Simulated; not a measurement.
Input (MP2/def2-TZVP):

Input:
```yaml
crystal:
  periodic: [false, false, false]
  atoms:
    - {symbol: Li, position_ang: [-0.00000000, -0.00000000, -0.39768250]}
    - {symbol: H, position_ang: [0.00000000, 0.00000000, 1.19304749]}
basis:
  gaussian:
    orbitals: def2-TZVP
magnetization: {spin_polarized: false}
correlation: {method: mp2, electrons: outside_noble_gas}
relax: {f_tol: 0.003, max_steps: 100}
```

End of the output:

```
integrals: 0.00 GiB planned
219 factors; integrals over basis functions are off by at most 4.6e-4 eV
mean field: 0.04 GiB planned
mean field evaluation 1: about -217.1140 eV, gradient 6.5e0 eV
mean field evaluation 2: about -217.1139 eV, gradient 6.5e0 eV
mean field evaluation 4: about -217.2864 eV, gradient 2.2e-1 eV
mean field evaluation 8: about -217.2872 eV, gradient 7.0e-7 eV
mean field -217.28724674 eV, -7.9851590352 hartree, gradient 8.1e-6 eV, S^2 0.000000; 0 other end points of the search recorded, 0 dependent functions left out
1 core orbitals not correlated
reference -217.28724674 eV, -7.9851590352 hartree; 1, 1 occupied and 18, 18 virtual orbitals, 219 factors
densities: 0.04 GiB planned
second order -0.55854572 eV of doubles, -0.00000000 eV of singles
the calculation of the forces begins
relax step   1: F+E_penalty+E_count = -217.84579246 eV  Δ(F+E_penalty+E_count) = +0.000e0 eV  max|allowed force component| = 3.081e-2 eV/Å  Δτ_max = 0.0000 Å  (32 SCF iters, accepted)
these checks for a lower state are left out or cut short: starts, cluster_reference, orbital_swaps, neighbouring_geometries, increment
integrals: 0.00 GiB planned
219 factors; integrals over basis functions are off by at most 4.7e-4 eV
mean field: 0.04 GiB planned
mean field evaluation 16: about -217.2876 eV, gradient 3.2e-5 eV
mean field -217.28756911 eV, -7.9851708819 hartree, gradient 3.0e-6 eV, S^2 0.000000; 0 other end points of the search recorded, 0 dependent functions left out
1 core orbitals not correlated
reference -217.28756911 eV, -7.9851708819 hartree; 1, 1 occupied and 18, 18 virtual orbitals, 219 factors
densities: 0.04 GiB planned
second order -0.55829293 eV of doubles, -0.00000000 eV of singles
the calculation of the forces begins
relax step   2: F+E_penalty+E_count = -217.84586203 eV  Δ(F+E_penalty+E_count) = -6.958e-5 eV  max|allowed force component| = 1.239e-3 eV/Å  Δτ_max = 0.0022 Å  (24 SCF iters, accepted)
these checks for a lower state are left out or cut short: cluster_reference
integrals: 0.00 GiB planned
219 factors; integrals over basis functions are off by at most 4.7e-4 eV
mean field: 0.04 GiB planned
mean field evaluation 32: about -217.2876 eV, gradient 8.2e-6 eV
mean field -217.28756911 eV, -7.9851708819 hartree, gradient 3.0e-6 eV, S^2 0.000000; 1 other end points of the search recorded, 0 dependent functions left out
1 core orbitals not correlated
reference -217.28756911 eV, -7.9851708819 hartree; 1, 1 occupied and 18, 18 virtual orbitals, 219 factors
densities: 0.04 GiB planned
second order -0.55829293 eV of doubles, -0.00000000 eV of singles
the calculation of the forces begins
Total energy: -217.84586203 eV, -8.0056877685 hartree
Atom 0 at    -0.000000    -0.000000    -0.399859 Å, force     0.000000     0.000000    -0.001239 eV/Å
Atom 1 at     0.000000     0.000000     1.195224 Å, force     0.000000    -0.000000     0.001239 eV/Å
Dipole moment:    -0.000000     0.000000    -1.232198 e Å
Checks for a lower state left out: cluster_reference
```
